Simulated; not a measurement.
Born–Oppenheimer molecular dynamics of C2H6O + CO (11 atoms, charge 0, multiplicity 1). It starts from a relaxed structure.

Theory: UHF/STO-3G.

```yaml
ensemble: NVT, Nosé–Hoover chain
time_step: 0.5 fs
steps_asked: 150
set_temperature: 2000 K
thermostat: time constant 100 fs, chain length 3 (defaults)
masses: H 2.014 u
seed: 413630
```

Frames 0.5 fs apart, positions in Å, forces in eV/Å.

Velocities at 60.0 fs (Å/ps):

```
C -7.42 8.15 0.06
O 11.04 -6.31 2.89
C 2.78 -14.04 4.41
C -2.82 -3.09 -4.09
O -0.15 2.51 6.62
H -44.69 26.54 -28.81
H -9.09 10.18 20.06
H 32.86 1.35 -18.63
H -22.82 22.64 32.58
H -10.60 15.63 -43.06
H 12.34 7.37 -39.94
```

```xyz
11
Properties=species:S:1:pos:R:3:forces:R:3 time_fs=60.0 energy_less_start_eV=0.906 T=1406
C 0.059 0.742 -3.110 -3.30 -1.01 0.17
O -1.048 0.377 -3.013 3.22 1.03 -0.58
C 0.109 -0.717 1.317 3.86 2.17 0.24
C 0.303 -0.017 -0.108 -0.58 -5.72 -0.49
O -0.650 0.934 -0.492 -1.01 0.89 1.27
H 1.103 -0.933 1.885 -2.36 1.40 -1.67
H -0.286 -1.662 1.231 -1.92 -2.59 -0.53
H -0.532 -0.084 1.901 -0.26 0.07 0.75
H 0.302 -0.867 -0.895 0.19 2.04 1.60
H 1.235 0.443 -0.103 2.95 1.00 -0.17
H -0.598 1.498 0.325 -0.79 0.74 -0.58
11
Properties=species:S:1:pos:R:3:forces:R:3 time_fs=60.5 energy_less_start_eV=0.770 T=1525
C 0.055 0.746 -3.110 -2.42 -0.74 0.10
O -1.042 0.374 -3.012 2.33 0.76 -0.50
C 0.110 -0.724 1.319 3.48 2.86 -0.62
C 0.302 -0.019 -0.110 -0.56 -5.10 0.10
O -0.650 0.936 -0.488 -1.16 0.22 0.33
H 1.079 -0.918 1.870 -1.38 1.07 -1.14
H -0.292 -1.658 1.241 -2.06 -2.97 -0.58
H -0.516 -0.083 1.892 -0.60 0.32 1.04
H 0.291 -0.855 -0.877 0.21 1.45 0.99
H 1.231 0.451 -0.125 2.85 0.81 -0.06
H -0.592 1.502 0.304 -0.68 1.32 0.34
11
Properties=species:S:1:pos:R:3:forces:R:3 time_fs=61.0 energy_less_start_eV=0.695 T=1592
C 0.051 0.750 -3.110 -1.39 -0.41 0.02
O -1.036 0.371 -3.011 1.30 0.42 -0.41
C 0.113 -0.730 1.321 2.62 3.29 -1.60
C 0.300 -0.022 -0.112 -0.33 -4.12 0.81
O -0.651 0.937 -0.485 -1.32 -0.51 -0.59
H 1.054 -0.903 1.853 -0.12 0.70 -0.45
H -0.300 -1.658 1.250 -2.07 -3.06 -0.59
H -0.500 -0.082 1.885 -0.90 0.56 1.27
H 0.280 -0.841 -0.859 0.21 0.70 0.24
H 1.231 0.460 -0.147 2.52 0.51 0.05
H -0.587 1.508 0.284 -0.54 1.93 1.25
11
Properties=species:S:1:pos:R:3:forces:R:3 time_fs=61.5 energy_less_start_eV=0.708 T=1584
C 0.046 0.753 -3.110 -0.26 -0.02 -0.08
O -1.029 0.368 -3.009 0.17 0.03 -0.31
C 0.116 -0.736 1.323 1.25 3.45 -2.68
C 0.298 -0.026 -0.114 0.07 -2.82 1.62
O -0.651 0.938 -0.481 -1.47 -1.21 -1.40
H 1.028 -0.887 1.836 1.44 0.29 0.39
H -0.311 -1.662 1.258 -1.91 -2.84 -0.56
H -0.486 -0.080 1.878 -1.14 0.75 1.45
H 0.269 -0.825 -0.840 0.19 -0.21 -0.64
H 1.234 0.470 -0.168 2.03 0.13 0.17
H -0.583 1.516 0.266 -0.37 2.47 2.04
11
Properties=species:S:1:pos:R:3:forces:R:3 time_fs=62.0 energy_less_start_eV=0.821 T=1492
C 0.041 0.757 -3.110 0.93 0.42 -0.19
O -1.023 0.365 -3.008 -1.02 -0.41 -0.20
C 0.119 -0.740 1.324 -0.56 3.38 -3.79
C 0.297 -0.031 -0.116 0.58 -1.29 2.49
O -0.652 0.939 -0.478 -1.59 -1.77 -1.96
H 1.004 -0.870 1.819 3.21 -0.12 1.34
H -0.324 -1.669 1.266 -1.61 -2.35 -0.50
H -0.473 -0.077 1.874 -1.32 0.87 1.54
H 0.259 -0.810 -0.822 0.14 -1.25 -1.62
H 1.239 0.480 -0.190 1.44 -0.31 0.31
H -0.579 1.527 0.250 -0.21 2.84 2.58
11
Properties=species:S:1:pos:R:3:forces:R:3 time_fs=62.5 energy_less_start_eV=1.015 T=1332
C 0.036 0.761 -3.110 2.10 0.87 -0.30
O -1.017 0.362 -3.007 -2.18 -0.86 -0.08
C 0.122 -0.745 1.325 -2.61 3.13 -4.82
C 0.295 -0.035 -0.117 1.12 0.33 3.34
O -0.653 0.940 -0.475 -1.68 -2.08 -2.19
H 0.984 -0.854 1.804 5.02 -0.49 2.30
H -0.339 -1.679 1.273 -1.18 -1.68 -0.43
H -0.461 -0.074 1.871 -1.41 0.91 1.55
H 0.248 -0.797 -0.806 0.07 -2.32 -2.62
H 1.246 0.490 -0.211 0.83 -0.76 0.46
H -0.575 1.542 0.237 -0.07 2.95 2.78
11
Properties=species:S:1:pos:R:3:forces:R:3 time_fs=63.0 energy_less_start_eV=1.235 T=1152
C 0.032 0.765 -3.110 3.17 1.31 -0.41
O -1.011 0.359 -3.006 -3.25 -1.30 0.03
C 0.125 -0.748 1.324 -4.53 2.76 -5.58
C 0.294 -0.040 -0.117 1.64 1.86 4.05
O -0.654 0.941 -0.473 -1.73 -2.08 -2.06
H 0.970 -0.838 1.791 6.56 -0.78 3.12
H -0.355 -1.691 1.280 -0.69 -0.92 -0.36
H -0.451 -0.069 1.871 -1.43 0.87 1.49
H 0.238 -0.786 -0.793 -0.03 -3.28 -3.52
H 1.254 0.499 -0.232 0.25 -1.19 0.62
H -0.572 1.560 0.227 0.04 2.76 2.62
11
Properties=species:S:1:pos:R:3:forces:R:3 time_fs=63.5 energy_less_start_eV=1.402 T=1015
C 0.028 0.769 -3.110 4.06 1.70 -0.50
O -1.005 0.356 -3.005 -4.14 -1.70 0.13
C 0.127 -0.751 1.323 -5.90 2.34 -5.87
C 0.293 -0.044 -0.117 2.08 3.08 4.47
O -0.656 0.941 -0.470 -1.73 -1.76 -1.61
H 0.964 -0.823 1.782 7.48 -0.96 3.59
H -0.372 -1.704 1.286 -0.18 -0.16 -0.31
H -0.443 -0.063 1.872 -1.39 0.75 1.35
H 0.227 -0.779 -0.784 -0.12 -3.98 -4.18
H 1.263 0.507 -0.252 -0.26 -1.57 0.78
H -0.568 1.581 0.221 0.10 2.26 2.14
11
Properties=species:S:1:pos:R:3:forces:R:3 time_fs=64.0 energy_less_start_eV=1.453 T=975
C 0.025 0.774 -3.110 4.69 2.00 -0.58
O -1.001 0.352 -3.003 -4.77 -2.00 0.21
C 0.127 -0.754 1.320 -6.41 1.93 -5.57
C 0.292 -0.048 -0.116 2.40 3.83 4.47
O -0.658 0.941 -0.469 -1.68 -1.19 -0.96
H 0.966 -0.809 1.778 7.51 -1.05 3.60
H -0.390 -1.717 1.292 0.31 0.54 -0.27
H -0.436 -0.056 1.875 -1.29 0.57 1.16
H 0.217 -0.777 -0.780 -0.19 -4.27 -4.47
H 1.271 0.512 -0.271 -0.69 -1.89 0.95
H -0.565 1.605 0.217 0.12 1.53 1.46
11
Properties=species:S:1:pos:R:3:forces:R:3 time_fs=64.5 energy_less_start_eV=1.378 T=1040
C 0.024 0.779 -3.111 5.00 2.19 -0.62
O -0.997 0.348 -3.002 -5.08 -2.19 0.25
C 0.127 -0.756 1.316 -6.01 1.60 -4.68
C 0.292 -0.051 -0.113 2.56 4.03 3.98
O -0.660 0.941 -0.467 -1.58 -0.48 -0.22
H 0.978 -0.796 1.777 6.64 -1.08 3.13
H -0.407 -1.730 1.297 0.74 1.13 -0.26
H -0.431 -0.049 1.879 -1.14 0.32 0.93
H 0.206 -0.781 -0.782 -0.21 -4.08 -4.31
H 1.278 0.516 -0.289 -1.02 -2.12 1.11
H -0.561 1.631 0.214 0.10 0.67 0.70
11
Properties=species:S:1:pos:R:3:forces:R:3 time_fs=65.0 energy_less_start_eV=1.225 T=1170
C 0.023 0.785 -3.111 4.96 2.23 -0.62
O -0.993 0.344 -3.001 -5.04 -2.23 0.26
C 0.125 -0.758 1.311 -4.89 1.39 -3.36
C 0.293 -0.053 -0.110 2.55 3.72 3.04
O -0.662 0.940 -0.465 -1.45 0.28 0.51
H 0.998 -0.785 1.781 5.11 -1.10 2.32
H -0.423 -1.741 1.302 1.11 1.62 -0.28
H -0.427 -0.041 1.884 -0.98 0.05 0.66
H 0.195 -0.789 -0.788 -0.17 -3.46 -3.75
H 1.284 0.517 -0.305 -1.26 -2.28 1.26
H -0.557 1.658 0.213 0.06 -0.21 -0.04
11
Properties=species:S:1:pos:R:3:forces:R:3 time_fs=65.5 energy_less_start_eV=1.070 T=1304
C 0.023 0.791 -3.112 4.58 2.11 -0.59
O -0.991 0.340 -2.999 -4.66 -2.11 0.22
C 0.122 -0.760 1.306 -3.39 1.31 -1.84
C 0.294 -0.055 -0.107 2.37 3.03 1.79
O -0.664 0.940 -0.463 -1.30 0.99 1.15
H 1.023 -0.774 1.787 3.27 -1.14 1.37
H -0.438 -1.751 1.307 1.40 1.98 -0.31
H -0.425 -0.033 1.890 -0.79 -0.24 0.39
H 0.183 -0.801 -0.799 -0.07 -2.54 -2.91
H 1.289 0.515 -0.321 -1.41 -2.36 1.40
H -0.553 1.684 0.211 0.01 -1.04 -0.68
```

Of the whole run (75 fs, mean temperature of the second half 1156 K): The conserved energy stayed within 1.7 meV per atom of its start (net change 0.53 meV per atom), so the integration is sound. The mean temperature of the second half is 42 % below the set value. A run of 0.075 ps of so small a system gives no equilibrium averages. Limits of this set-up: minimal basis.

Time of the run: 5 min on 1 thread of AMD EPYC (Zen 3), on a shared host, peak memory 0.093 GiB.
